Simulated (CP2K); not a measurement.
# A workflow on COF2 (carbonyl fluoride), part 3 of 3

CP2K 2026.2. Earlier steps stand in the parts before.

## (4) The vertical excitations at SVWN5/TZV2P-MOLOPT-PBE-GTH (core potential, dipole form LENGTH) (run 8)

Input file molecule.inp:

```
&global
  project_name molecule
  run_type ENERGY
  print_level MEDIUM
&end global

&force_eval
  method Quickstep
  &dft
    basis_set_file_name BASIS_MOLOPT_UZH
    potential_file_name POTENTIAL_UZH
    charge 0
    multiplicity 1
    &qs
      method GPW
      eps_default 1.0E-10
    &end qs
    &mgrid
      cutoff 800
      rel_cutoff 50
      ngrids 4
    &end mgrid
    &poisson
      periodic NONE
      poisson_solver WAVELET
    &end poisson
    &scf
      scf_guess ATOMIC
      eps_scf 1.0E-06
      max_scf 100
      &diagonalization
        algorithm STANDARD
      &end diagonalization
      &mixing
        method DIRECT_P_MIXING
        alpha 0.4
      &end mixing
    &end scf
    &xc
      &xc_functional
        &lda_x
        &end lda_x
        &lda_c_vwn
        &end lda_c_vwn
      &end xc_functional
    &end xc
    &print
      &moments
        periodic F
        reference COM
        max_moment 1
      &end moments
      &mo ON
        energies T
        occupation_numbers T
        ndigits 6
        &each
          qs_scf 0
        &end each
        add_last NUMERIC
      &end mo
      &hirshfeld OFF
      &end hirshfeld
    &end print
  &end dft
  &subsys
    &cell
      abc [angstrom] 9.1 9.1 9.1
      periodic NONE
    &end cell
    &coord
      O     -1.243810    -0.157330     0.153910
      C     -0.102510    -0.013170     0.012900
      F      0.851050    -0.823360     0.422470
      F      0.495270     0.993860    -0.589280
    &end coord
    &topology
      &center_coordinates
      &end center_coordinates
    &end topology
    &kind O
      basis_set TZV2P-MOLOPT-PBE-GTH-q6
      potential GTH-PBE-q6
    &end kind
    &kind C
      basis_set TZV2P-MOLOPT-PBE-GTH-q4
      potential GTH-PBE-q4
    &end kind
    &kind F
      basis_set TZV2P-MOLOPT-PBE-GTH-q7
      potential GTH-PBE-q7
    &end kind
  &end subsys
  &properties
    &tddfpt
      nstates 4
      max_iter 50
      convergence [eV] 1.0E-04
      &dipole_moments
        dipole_form LENGTH
      &end dipole_moments
    &end tddfpt
  &end properties
&end force_eval
```

Command:

```sh
OMP_NUM_THREADS=2 cp2k.psmp molecule.inp > molecule.out
```

Output:

```text
CP2K| version string:                                       CP2K version 2026.2
 CP2K| Input file name                                              molecule.inp

 GLOBAL| Basis set file name                                    BASIS_MOLOPT_UZH
 GLOBAL| Potential file name                                       POTENTIAL_UZH
 GLOBAL| Coordinate file name                                      __STD_INPUT__
 GLOBAL| Method name                                                        CP2K
 GLOBAL| Project name                                                   molecule
 GLOBAL| Run type                                                         ENERGY
 GLOBAL| FFT library                                                       FFTW3
 GLOBAL| Diagonalization library                                       ScaLAPACK
 GLOBAL| Global print level                                               MEDIUM
 GLOBAL| Total number of message passing processes                             1
 GLOBAL| Number of threads for this process                                    2
 GLOBAL| CPU model name                                                  UNKNOWN

 CELL| Volume [angstrom^3]:                                           753.571000
 CELL| Vector a [angstrom]:       9.100     0.000     0.000   |a| =     9.100000
 CELL| Vector b [angstrom]:       0.000     9.100     0.000   |b| =     9.100000
 CELL| Vector c [angstrom]:       0.000     0.000     9.100   |c| =     9.100000
 CELL| Angle (b,c), alpha [degree]:                                    90.000000
 CELL| Angle (a,c), beta  [degree]:                                    90.000000
 CELL| Angle (a,b), gamma [degree]:                                    90.000000
 CELL| Numerically orthorhombic:                                             YES
 CELL| Periodicity                                                          NONE

 GENERATE|  Preliminary Number of Bonds generated:                             0
 GENERATE|  Achieved consistency in connectivity generation.

 DFT| Spin restricted Kohn-Sham (RKS) calculation                            RKS
 DFT| Multiplicity                                                             1
 DFT| Number of spin states                                                    1
 DFT| Charge                                                                   0
 DFT| Self-interaction correction (SIC)                                       NO
 DFT| Cutoffs: density                                              1.000000E-10
 DFT|          gradient                                             1.000000E-10
 DFT|          tau                                                  1.000000E-10
 DFT|          cutoff_smoothing_range                               0.000000E+00
 DFT| XC density smoothing                                                  NONE
 DFT| XC derivatives                                                          PW

 FUNCTIONAL| LDA_X:
 FUNCTIONAL| {scale=1.000, spin-unpolarized}
 FUNCTIONAL| LDA_C_VWN:
 FUNCTIONAL| {scale=1.000, spin-unpolarized}

 QS| Method:                                                                 GPW
 QS| Density plane wave grid type                        NON-SPHERICAL FULLSPACE
 QS| Number of grid levels:                                                    4
 QS| Density cutoff [a.u.]:                                                400.0
 QS| Multi grid cutoff [a.u.]: 1) grid level                               400.0
 QS|                           2) grid level                               133.3
 QS|                           3) grid level                                44.4
 QS|                           4) grid level                                14.8
 QS| Grid level progression factor:                                          3.0
 QS| Relative density cutoff [a.u.]:                                        25.0
 QS| Interaction thresholds: eps_pgf_orb:                                1.0E-05
 QS|                         eps_filter_matrix:                          0.0E+00
 QS|                         eps_core_charge:                            1.0E-12
 QS|                         eps_rho_gspace:                             1.0E-10
 QS|                         eps_rho_rspace:                             1.0E-10
 QS|                         eps_gvg_rspace:                             1.0E-05
 QS|                         eps_ppl:                                    1.0E-02
 QS|                         eps_ppnl:                                   1.0E-07

 ATOMIC KIND INFORMATION

  1. Atomic kind: O                                     Number of atoms:       1

     Orbital Basis Set                                   TZV2P-MOLOPT-PBE-GTH-q6

       Number of orbital shell sets:                                           1
       Number of orbital shells:                                               9
       Number of primitive Cartesian functions:                                5
       Number of Cartesian basis functions:                                   34
       Number of spherical basis functions:                                   29
       Norm type:                                                              2

       Atomic covalent radius [Angstrom]:                                  0.730

       Atomic van der Waals radius [Angstrom]:                             1.520

     GTH Potential information for                                    GTH-PBE-q6
       Gaussian exponent of the core charge distribution:               8.366479
       Electronic configuration (s p d ...):                       2   4   0   0

  2. Atomic kind: C                                     Number of atoms:       1

[... 147 lines left out ...]
 Energy components [Hartree]           Total Energy ::          -15.655143728266
[... 1 line left out ...]
                                     Kinetic Energy ::           11.764067744793
[... 2 lines left out ...]
                                        Core Energy ::          -26.135412074763
[... 1 line left out ...]
                                     Coulomb Energy ::           13.634266781516
[... 1 line left out ...]
                       Local Pseudopotential Energy ::          -39.243587898829
[... 22 lines left out ...]
                  Iteration          Convergence                     Energy [au]
[... 8 lines left out ...]
                                        Band Energy ::           -1.313808155897
[... 1 line left out ...]
                                   Potential Energy ::           -8.676665504931
[... 2 lines left out ...]
                                          XC Energy ::           -1.378447971455
[... 1 line left out ...]
                       Total Pseudopotential Energy ::          -11.723548360395
[... 1 line left out ...]
                    Nonlocal Pseudopotential Energy ::            0.664309474867
[... 30 lines left out ...]
 Energy components [Hartree]           Total Energy ::          -23.937036768126
[... 1 line left out ...]
                                     Kinetic Energy ::           18.798322236864
[... 2 lines left out ...]
                                        Core Energy ::          -40.720246002655
[... 1 line left out ...]
                                     Coulomb Energy ::           21.145448530316
[... 1 line left out ...]
                       Local Pseudopotential Energy ::          -61.256534641163
[... 23 lines left out ...]
  Step     Update method      Time    Convergence         Total energy    Change
[... 25 lines left out ...]
  Core Hamiltonian energy:                                     51.92368547798850
[... 1 line left out ...]
  Exchange-correlation energy:                                -14.18467373982659
[... 30 lines left out ...]
  Dipoles are based on the traditional operator.
[... 20 lines left out ...]
 TDDFPT| Davidson iteration convergence                                0.367E-05
[... 25 lines left out ...]
    State    Exc. energy (eV)      Convergence (eV)
[... 15 lines left out ...]
    State    Exc. energy (eV)      Convergence (eV)
[... 15 lines left out ...]
    State    Exc. energy (eV)      Convergence (eV)
[... 5 lines left out ...]
             5             5.9          1.6831E-02                      3

    State    Exc. energy (eV)      Convergence (eV)
        1       7.1402455            -1.3525E-11
        2       9.2703185            -2.9463E-08
        3       9.3724704            -7.2148E-11
        4      10.3523349            -2.8212E-02

             6             5.8          1.0368E-03                      3

    State    Exc. energy (eV)      Convergence (eV)
        1       7.1402455            -2.9002E-13
        2       9.2703185            -5.5229E-10
        3       9.3724704            -1.5936E-12
        4      10.1845809            -1.6775E-01

             7             5.9          6.1648E-03                      3

    State    Exc. energy (eV)      Convergence (eV)
        1       7.1402455             3.0211E-15
        2       9.2703185            -9.4061E-12
        3       9.3724704            -7.5527E-15
        4      10.1421419            -4.2439E-02

             8             5.9          1.5596E-03                      3

    State    Exc. energy (eV)      Convergence (eV)
        1       7.1402455             1.2084E-14
        2       9.2703185            -9.6674E-14
        3       9.3724704             0.0000E+00
        4      10.1409624            -1.1796E-03

             9             5.9          4.3348E-05                      3

    State    Exc. energy (eV)      Convergence (eV)
        1       7.1402455            -3.0211E-15
        2       9.2703185             0.0000E+00
        3       9.3724704            -1.5105E-15
        4      10.1409379            -2.4492E-05

            10             6.1          9.0007E-07                      4

 -------------------------------------------------------------------------------
 -  TDDFPT run converged in 10 iteration(s)
 -------------------------------------------------------------------------------

 R-TDDFPT states of multiplicity 1
 Transition dipoles calculated using length formulation

         State    Excitation        Transition dipole (a.u.)        Oscillator
         number   energy (eV)       x           y           z     strength (a.u.)
         ------------------------------------------------------------------------
 TDDFPT|      1       7.14025   2.7402E-05 -1.3827E-04  8.0529E-05   4.61039E-09
 TDDFPT|      2       9.27032  -4.2580E-02  2.1822E-01 -1.2150E-01   1.45806E-02
 TDDFPT|      3       9.37247  -1.5296E-05  4.7962E-05 -1.6765E-04   7.03575E-09
 TDDFPT|      4      10.14094   3.4373E-03  5.3434E-02  9.4831E-02   2.94656E-03

 TDDFPT : CheckSum E =   0.66515643E+00

 TDDFPT : CheckSum F =   0.14875340E-01

 -------------------------------------------------------------------------------
 -                            Excitation analysis                              -
 -------------------------------------------------------------------------------
        State             Occupied              Virtual             Excitation
        number             orbital              orbital             amplitude
 -------------------------------------------------------------------------------
             1   7.14025 eV
                                12                   13               0.999584
             2   9.27032 eV
                                12                   14               0.986710
                                 8                   13               0.150628
             3   9.37247 eV
                                10                   13              -0.999738
             4  10.14094 eV
                                 9                   13              -0.976376
                                 7                   13              -0.181966
                                11                   14              -0.103384
 -------------------------------------------------------------------------------

 -------------------------------------------------------------------------------
 -                            Natural Orbital analysis                         -
 -------------------------------------------------------------------------------
   STATE NR.      1             7.14025 eV
     Particle-Hole state: 1   Spin:1     Eigenvalue: 0.99945   Sum Eigv: 0.99945
   STATE NR.      2             9.27032 eV
     Particle-Hole state: 1   Spin:1     Eigenvalue: 0.97596   Sum Eigv: 0.97596
   STATE NR.      3             9.37247 eV
     Particle-Hole state: 1   Spin:1     Eigenvalue: 0.99965   Sum Eigv: 0.99965
   STATE NR.      4            10.14094 eV
     Particle-Hole state: 1   Spin:1     Eigenvalue: 0.98727   Sum Eigv: 0.98727
 -------------------------------------------------------------------------------

 ENERGY| Total FORCE_EVAL ( QS ) energy [hartree]            -69.898868212906905

 MEMORY| Estimated peak process memory [MiB]                                1462

 -------------------------------------------------------------------------------
 ----                             MULTIGRID INFO                            ----
 -------------------------------------------------------------------------------
 count for grid        1:          30983          cutoff [a.u.]          400.00
 count for grid        2:          23194          cutoff [a.u.]          133.33
 count for grid        3:          14083          cutoff [a.u.]           44.44
 count for grid        4:           5416          cutoff [a.u.]           14.81
 total gridlevel count  :          73676

 -------------------------------------------------------------------------------
 -                                                                             -
 -                                T I M I N G                                  -
 -                                                                             -
 -------------------------------------------------------------------------------
 SUBROUTINE                       CALLS  ASD         SELF TIME        TOTAL TIME
                                MAXIMUM       AVERAGE  MAXIMUM  AVERAGE  MAXIMUM
 CP2K                                 1  1.0    0.202    0.202   86.875   86.875
 qs_energies                          1  2.0    0.000    0.000   85.653   85.653
 qs_energies_properties               1  3.0    0.000    0.000   59.776   59.776
 tddfpt                               1  4.0    0.000    0.000   59.776   59.776
 tddfpt_energies                      1  5.0    0.000    0.000   59.756   59.756
 tddfpt_davidson_solver               1  6.0    0.001    0.001   59.019   59.019
 tddfpt_compute_Aop_evects           10  7.0    0.000    0.000   58.962   58.962
 fhxc_kernel                         10  8.0    0.002    0.002   58.939   58.939
 pw_poisson_solve                    54  9.5    4.812    4.812   47.966   47.966
 fft_wrap_pw1pw2                    659 10.7    0.012    0.012   42.898   42.898
 fft_wrap_pw1pw2_400                329 11.5    6.189    6.189   41.376   41.376
 tddfpt_apply_coulomb                40  9.0    0.000    0.000   39.417   39.417
 scf_env_do_scf                       1  3.0    0.000    0.000   25.296   25.296
 scf_env_do_scf_inner_loop           14  4.0    0.001    0.001   25.295   25.295
 fft3d_s                            660 12.7   23.755   23.755   23.759   23.759
 -------------------------------------------------------------------------------

 -------------------------------------------------------------------------------
```

Wall time 87 s (2 threads of Arm Neoverse V1, shared host); peak memory 1.5 GiB.

The roots found:

```csv
excited state,energy (eV),strength
1,7.140,0.0000
2,9.270,0.0146
3,9.372,0.0000
4,10.141,0.0029
```

## (5) All runs side by side

```
run  cutoff  energy (Eh)  dipole moment (D)  HOMO energy (eV)  lowest excitation energy (eV)  wall time
  5     350   -69.898939               0.97             -8.77                           7.14       20 s
  6     450   -69.898918               0.97             -8.77                           7.14       26 s
  7     600   -69.898967               0.97             -8.77                           7.14       54 s
  8     800   -69.898868               0.97             -8.77                           7.14       87 s
```

Convergence of the dipole moment of singlet COF2 with the cutoff, against the last point:

```
cutoff  from the last (D)  wall time
350 Ry            -0.0001       20 s
450 Ry            +0.0001       26 s
600 Ry            -0.0000       54 s
800 Ry            +0.0000       87 s
```

Convergence of the HOMO energy of singlet COF2 with the cutoff, against the last point:

| cutoff | from the last (eV) | wall time |
| --- | --- | --- |
| 350 Ry | +0.0001 | 20 s |
| 450 Ry | -0.0001 | 26 s |
| 600 Ry | -0.0000 | 54 s |
| 800 Ry | +0.0000 | 87 s |

## (6) Results

The summary covers parts 1 to 3.

```
                                                   quantity         value
            run 8, SVWN5/TZV2P-MOLOPT-PBE-GTH: total energy  -69.89887 Eh
           run 8, SVWN5/TZV2P-MOLOPT-PBE-GTH: dipole moment        0.97 D
             run 8, SVWN5/TZV2P-MOLOPT-PBE-GTH: HOMO energy      -8.77 eV
run 8, SVWN5/TZV2P-MOLOPT-PBE-GTH: lowest excitation energy       7.14 eV
```

In words: Over the runs the total energy spans 0.003 eV. All runs together took 3.1 min, the longest 87 s.
